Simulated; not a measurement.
A basis-limit estimate, worked out

An elementary step of CH$_{3}$NOS, closed shell (CH₃NOS ([NH][C]([OH])[SH]) → CH₃NOS ([NH2][C]([O])[SH]); H–O broken or loosened, H–N formed or tightened). “Start” and “end” are the PBE0-D4/def2-TZVP structures reached by relaxing down either side of its saddle point, with the molecules still in contact.

Computed with an electronic-structure code (basis: def2-TZVPP and def2-QZVPP); correlated methods freeze the cores.

Energies in eV:

| quantity | end | start |
| --- | --- | --- |
| Hartree–Fock, triple zeta (X = 3) | -15416.87400 | -15416.18075 |
| Hartree–Fock, quadruple zeta (X = 4) | -15417.38821 | -15416.69735 |
| MP2 correlation, X = 3 | -21.02833 | -21.07330 |
| MP2 correlation, X = 4 | -22.66483 | -22.70668 |
| CCSD(T) correlation, X = 3 | -22.60540 | -22.69169 |

**Question.** Work out the step energy at the basis limit: extrapolate Hartree–Fock as E(X) = E∞ + A exp(−7.88 √X) and the MP2 correlation as E(X) = E∞ + B X^−2.97 (the exponents that Neese and Valeev fitted for def2-TZVPP and QZVPP), then add CCSD(T) − MP2 in triple zeta.

**Answer.** Each step is linear, so take the differences first (end − start): Hartree–Fock -0.69325 (X = 3) and -0.69086 (X = 4); MP2 correlation 0.04497 and 0.04185; CCSD(T) correlation 0.08629.
Two points give E∞ = E(4) + w [E(4) − E(3)], with w = 1/(exp(7.88 (2 − √3)) − 1) = 0.1377 for Hartree–Fock and w = 1/((4/3)^2.97 − 1) = 0.7407 for the correlation.
Hartree–Fock: -0.69086 + 0.1377 × 0.00239 = -0.6905 eV.
MP2 correlation: 0.04185 + 0.7407 × (-0.00312) = 0.0395 eV.
CCSD(T) − MP2: 0.08629 − 0.04497 = 0.0413 eV.
Sum: -0.6905 + 0.0395 + 0.0413 = -0.6097 eV, or -14.06 kcal/mol. Plain CCSD(T) in triple zeta gives -0.6070 eV, so the larger basis shifts the result by -0.0027 eV.

The T1 diagnostic stays at or below 0.018.

Labels in which every atom is bracketed show which atoms are joined, not bond orders.

For scale, one of the runs: CCSD(T)/def2-TZVPP, 177 basis functions, launched by `dft run in.yaml --threads 2 --pin off --events-out ev --progress --plain --max-ram 4352MiB`. Time: 41 s of wall clock on 2 CPU threads of an Arm Neoverse V1; the host was shared. Peak host memory: 1.7 GiB.
